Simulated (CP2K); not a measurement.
**doublet SiS+: levels of theory compared**

Aim: a comparison of 4 runs (UPade/SZV-MOLOPT-SR-GTH, PM3, GFN2-xTB, PM6) of doublet SiS+. 

The calculation is run with CP2K 2026.2.

13 further runs of the same task are left out: 10 that didn't finish, 3 set aside as unsound or not needed.

## (1) Starting point

SiS+: 2 atoms, total charge +1, spin state doublet. SMILES of the parent species: `[Si-]#[S+]`. The bond length is the one measured for the parent species. That shape belongs to the parent species and isn't relaxed for this state.

Bond lengths: Si1–S2 1.929 Å.

## (2) The energy at UPade/SZV-MOLOPT-SR-GTH (core potential) (run 1)

Contents of calc.inp:

```
&GLOBAL
  PROJECT calc
  RUN_TYPE ENERGY
  PRINT_LEVEL MEDIUM
&END GLOBAL

&FORCE_EVAL
  METHOD Quickstep
  &DFT
    BASIS_SET_FILE_NAME BASIS_MOLOPT
    POTENTIAL_FILE_NAME GTH_POTENTIALS
    CHARGE 1
    MULTIPLICITY 2
    UKS T
    &QS
      METHOD GPW
      EPS_DEFAULT 1.0E-10
    &END QS
    &MGRID
      CUTOFF 400
      REL_CUTOFF 50
      NGRIDS 4
    &END MGRID
    &POISSON
      PERIODIC NONE
      POISSON_SOLVER MULTIPOLE
    &END POISSON
    &SCF
      SCF_GUESS ATOMIC
      EPS_SCF 1.0E-06
      MAX_SCF 50
      &OT ON
        MINIMIZER DIIS
        PRECONDITIONER FULL_SINGLE_INVERSE
      &END OT
      &OUTER_SCF
        EPS_SCF 1.0E-06
        MAX_SCF 10
      &END OUTER_SCF
    &END SCF
    &XC
      &XC_FUNCTIONAL PADE
      &END XC_FUNCTIONAL
    &END XC
    &PRINT
      &MOMENTS
        PERIODIC F
        REFERENCE COM
        MAX_MOMENT 1
      &END MOMENTS
      &MO_CUBES
        NLUMO 3
        NHOMO -1
        WRITE_CUBE F
      &END MO_CUBES
      &HIRSHFELD OFF
      &END HIRSHFELD
    &END PRINT
  &END DFT
  &SUBSYS
    &CELL
      ABC [angstrom] 7 7 8.9
      PERIODIC NONE
    &END CELL
    &COORD
      UNIT bohr
      Si     0.0000000     0.0000000     0.0000000
      S      0.0000000     0.0000000     3.6458883
    &END COORD
    &TOPOLOGY
      &CENTER_COORDINATES
      &END CENTER_COORDINATES
    &END TOPOLOGY
    &KIND Si
      BASIS_SET SZV-MOLOPT-SR-GTH-q4
      POTENTIAL GTH-PADE-q4
    &END KIND
    &KIND S
      BASIS_SET SZV-MOLOPT-SR-GTH-q6
      POTENTIAL GTH-PADE-q6
    &END KIND
  &END SUBSYS
&END FORCE_EVAL
```

Started as:

```console
$ OMP_NUM_THREADS=1 cp2k.psmp -i calc.inp -o calc.out
```

Standard output:

```text
CP2K| version string:                                       CP2K version 2026.2
[...]
 GLOBAL| Method name                                                        CP2K
[...]
 GLOBAL| Run type                                                         ENERGY
[...]
 DFT| Spin unrestricted (spin-polarized) Kohn-Sham calculation               UKS
 DFT| Multiplicity                                                             2
[...]
 DFT| Charge                                                                   1
[...]
 FUNCTIONAL| PADE:
 QS| Method:                                                                 GPW
[...]
 QS| Density cutoff [a.u.]:                                                200.0
[...]
 QS| Relative density cutoff [a.u.]:                                        25.0
[...]
                             - Atoms:                                          2
[...]
                             - Spherical basis functions:                      8
[...]
 Number of electrons:                                                          5
[...]
     1 OT DIIS     0.80E-01    0.3     0.11510554       -13.4277533873 -1.34E+01
[...]
    41 OT DIIS     0.80E-01    0.4     0.00000085       -13.6261591278 -6.03E-11
  *** SCF run converged in    41 steps ***
[...]
  Overlap energy of the core charge distribution:               0.00000001349394
  Self energy of the core charge distribution:                -34.43754600875916
  Core Hamiltonian energy:                                      7.51254968990650
  Hartree energy:                                              16.31967201033613
  Exchange-correlation energy:                                 -3.02083483276308
  Total energy:                                               -13.62615912778566
[...]
 HOMO - LUMO gap [eV] :    0.887816
 ENERGY| Total FORCE_EVAL ( QS ) energy [hartree]            -13.626159127785662
[...]
```

Wall time 17 s (1 thread of Arm Neoverse V1, shared host); peak memory 0.45 GiB.

## (3) A single-point energy at PM3 (run 2)

Contents of molecule.inp:

```
&GLOBAL
  PROJECT molecule
  RUN_TYPE ENERGY
  PRINT_LEVEL MEDIUM
&END GLOBAL

&FORCE_EVAL
  METHOD QS
  &DFT
    CHARGE 1
    MULTIPLICITY 2
    LSD T
    &QS
      METHOD PM3
      EPS_DEFAULT 1.0E-10
      &SE
        &COULOMB
          CUTOFF [angstrom] 50
          RC_RANGE [angstrom] 0
        &END COULOMB
        &EXCHANGE
          CUTOFF [angstrom] 50
          RC_RANGE [angstrom] 0
        &END EXCHANGE
      &END SE
    &END QS
    &POISSON
      PERIODIC NONE
      POISSON_SOLVER ANALYTIC
    &END POISSON
    &SCF
      SCF_GUESS ATOMIC
      EPS_SCF 1.0E-07
      MAX_SCF 50
      &OT
        MINIMIZER DIIS
        PRECONDITIONER FULL_ALL
      &END OT
      &OUTER_SCF
        EPS_SCF 1.0E-07
        MAX_SCF 10
      &END OUTER_SCF
    &END SCF
    &PRINT
      &MOMENTS
        PERIODIC F
        REFERENCE COM
        MAX_MOMENT 1
      &END MOMENTS
      &MO_CUBES
        NLUMO 5
        NHOMO -1
        WRITE_CUBE F
      &END MO_CUBES
      &HIRSHFELD OFF
      &END HIRSHFELD
    &END PRINT
  &END DFT
  &SUBSYS
    &CELL
      ABC 16 16 17.9
      PERIODIC NONE
    &END CELL
    &COORD
      SCALED T
      Si   0.50000000   0.50000000   0.44610835
      S    0.50000000   0.50000000   0.55389165
    &END COORD
  &END SUBSYS
&END FORCE_EVAL
```

Started as:

```console
$ OMP_NUM_THREADS=1 cp2k.psmp molecule.inp > molecule.out
```

Standard output:

```text
CP2K| version string:                                       CP2K version 2026.2
[...]
 GLOBAL| Method name                                                        CP2K
[...]
 GLOBAL| Run type                                                         ENERGY
[...]
                             - Atoms:                                          2
[...]
                             - Spherical basis functions:                      8
[...]
 Number of electrons:                                                          5
[...]
     1 OT DIIS     0.15E+00    0.0     0.11372560        -8.6292927664 -8.63E+00
[...]
    11 OT DIIS     0.15E+00    0.0     0.00000009        -9.1164461176 -5.06E-12
  *** SCF run converged in    11 steps ***
  Core-core repulsion energy [eV]:                            120.91372550650871
  Core Hamiltonian energy [eV]:                              -364.35899324230849
  Two-electron integral energy [eV]:                           -9.25169395383435
  Electronic energy [eV]:                                    -368.98484021922570
  Total energy [eV]:                                         -248.07111471271699
  Atomic reference energy [eV]:                               258.82156467947249
  Heat of formation [kcal/mol]:                               247.91128531476670
[...]
 SE_DIPOLE| Moment [Debye]          0.00000134      -0.00000028       5.79119461
 SE_DIPOLE| Derivative [a.u.]       0.00000000       0.00000000       0.00000000
 *** WARNING in qs_scf_post_se.F:140 :: Printing of MO cube files not ***
 *** implemented for Semi-Empirical method.                           ***
 ENERGY| Total FORCE_EVAL ( QS ) energy [hartree]             -9.116446117566596
[...]
```

Run time: 1.1 s. Hardware: 1 thread of Arm Neoverse V1, shared host.

Run 3 isn't shown in full; the table further down has it.

## (4) A single-point energy at PM6 (run 4)

Contents of gas.inp:

```
&GLOBAL
   PROJECT_NAME gas
   RUN_TYPE ENERGY
   PRINT_LEVEL MEDIUM
&END

&FORCE_EVAL
   METHOD Quickstep
   &DFT
      CHARGE 1
      MULTIPLICITY 2
      UNRESTRICTED_KOHN_SHAM T
      &QS
         METHOD PM6
         EPS_DEFAULT 1.0E-10
         &SE
            &COULOMB
               CUTOFF [angstrom] 50
               RC_RANGE [angstrom] 0
            &END
            &EXCHANGE
               CUTOFF [angstrom] 50
               RC_RANGE [angstrom] 0
            &END
         &END
      &END
      &POISSON
         PERIODIC NONE
         POISSON_SOLVER ANALYTIC
      &END
      &SCF
         SCF_GUESS ATOMIC
         EPS_SCF 1.0E-06
         MAX_SCF 100
         ADDED_MOS 4
         &DIAGONALIZATION
            ALGORITHM STANDARD
         &END
         &MIXING
            METHOD DIRECT_P_MIXING
            ALPHA 0.4
         &END
      &END
      &PRINT
         &MOMENTS
            PERIODIC F
            REFERENCE COM
            MAX_MOMENT 1
         &END
         &MO ON
            ENERGIES T
            OCCUPATION_NUMBERS T
            NDIGITS 6
            &EACH
               QS_SCF 0
            &END
            ADD_LAST NUMERIC
         &END
         &HIRSHFELD OFF
         &END
      &END
   &END
   &SUBSYS
      &CELL
         ABC [angstrom] 16 16 17.9
         PERIODIC NONE
      &END
      &COORD
         Si     8.000000     8.000000     7.985339
         S      8.000000     8.000000     9.914660
      &END
   &END
&END
```

Started as:

```console
$ OMP_NUM_THREADS=1 cp2k.psmp -i gas.inp -o gas.out
```

Standard output:

```text
CP2K| version string:                                       CP2K version 2026.2
[...]
 GLOBAL| Method name                                                        CP2K
[...]
 GLOBAL| Run type                                                         ENERGY
[...]
                             - Atoms:                                          2
[...]
                             - Spherical basis functions:                     18
[...]
 Number of electrons:                                                          5
[...]
     1 P_Mix/Diag. 0.40E+00    0.0     0.52003339        -7.4581647110 -7.46E+00
[...]
    21 DIIS/Diag.  0.30E-06    0.0     0.00000080        -8.7226148022 -1.69E-11
  *** SCF run converged in    21 steps ***
  Core-core repulsion energy [eV]:                            123.96750142654935
  Core Hamiltonian energy [eV]:                              -341.56885855054202
  Two-electron integral energy [eV]:                          -39.50612498239549
  Electronic energy [eV]:                                    -361.32192104173976
  Total energy [eV]:                                         -237.35441961519041
  Atomic reference energy [eV]:                               247.75089817947250
  Heat of formation [kcal/mol]:                               239.74851021016948
[...]
 SE_DIPOLE| Moment [Debye]          0.00000000       0.00000000       5.34336759
 SE_DIPOLE| Derivative [a.u.]       0.00000000       0.00000000       0.00000000
 ENERGY| Total FORCE_EVAL ( QS ) energy [hartree]             -8.722614802187003
[...]
```

Wall time 0.28 s (1 thread of Arm Neoverse V1, shared host).

## (5) Overview of the runs

```tsv
run	level	core potential	scheme	energy (Eh)	HOMO energy (eV)	LUMO energy (eV)	wall time
1	UPade/SZV-MOLOPT-SR-GTH (core potential)	GTH-PADE	GPW	-13.626159	-13.75	-12.87	17 s
2	PM3	–	–	-9.116446	–	–	1.1 s
3	GFN2-xTB	–	–	-4.453487	-17.62	-17.46	0.32 s
4	PM6	–	–	-8.722615	-13.47	-7.43	0.28 s
```

## (6) Summary of results

| quantity | value |
| --- | --- |
| run 4: total energy | -8.72261 Eh |
| run 4: HOMO energy (highest over α and β) | -13.47 eV |
| run 4: LUMO energy (lowest over α and β) | -7.43 eV |
| run 4: heat of formation | 239.7 kcal/mol |

In words: In run 1 the basis is minimal, so the values are rough. Force-field and semi-empirical energies have zeros of their own, so their totals don't compare. All runs together took 19 s, the longest 17 s.
